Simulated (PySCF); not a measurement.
Calculation: PBE0-D3(BJ)/def2-TZVP in PySCF. Gas-phase values, no solvent. One relaxed conformer stands for a flexible species; it need not be the lowest. 

Reference species (SMILES): `C=C(C)C` (neutral, multiplicity 1).

```json
{
  "HOMO": "-7.04 eV",
  "HOMO–LUMO gap": "7.60 eV"
}
```

Changed species: `C=CCC` (C–C–C–C torsion 120°).

Question: Predict the effect on the HOMO and HOMO–LUMO gap.

Answer: the HOMO falls by 0.33 eV, to -7.37 eV; the HOMO–LUMO gap rises by 0.16 eV, to 7.76 eV.
